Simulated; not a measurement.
Reaction (isomerisation): `F[C@@H]1CC[C@H]1F` → `CC/C(F)=C\F`

Computed with an electronic-structure code on PBE0-D4/def2-TZVP structures; ΔE is electronic, products minus reactants. CCSD(T)/CBS adds triple-zeta CCSD(T) − MP2 to the extrapolated MP2 energy (def2 sets, frozen cores). Functionals use def2-TZVPP. B3LYP here is the variant with VWN-RPA as its local correlation; programs differ in this. Each species was taken in one conformer, which may not be the lowest.

CCSD(T)/CBS gives +11.4 kJ/mol.

Another level gave -6.0 kJ/mol. Which?
A. revPBE/def2-TZVPP
B. B3LYP/def2-TZVPP
C. PBE0/def2-TZVPP
D. PBE/def2-TZVPP

B. B3LYP -6.0, PBE 6.1, revPBE 1.5, PBE0 17.6 kJ/mol.

Largest T1 diagnostic among the species: 0.011.

In def2-TZVPP, CCSD(T) changes the Hartree–Fock value by +6.9 kJ/mol (the triples alone add −1.9 kJ/mol) and MP2 changes it by +13.7 kJ/mol. From r2SCAN to r2SCAN0 (25 % exact exchange), in def2-TZVPP and without D4, ΔE moves by +9.6 kJ/mol.

CCSD(T)/CBS has its own doubt, a few kJ/mol and more with outer-core shells, so smaller differences from it don't rank the levels.

Wall times of runs on species here (12 atoms): PBE0-D4/def2-TZVPP single point (2 runs), 1.1 to 3 s each; CCSD(T)/def2-TZVPP single point (2 runs), 78 s to 5.2 min each. They ran on 4 threads of AMD EPYC 9R45 or Arm Neoverse V1. The hosts were shared, and the program was a development build.
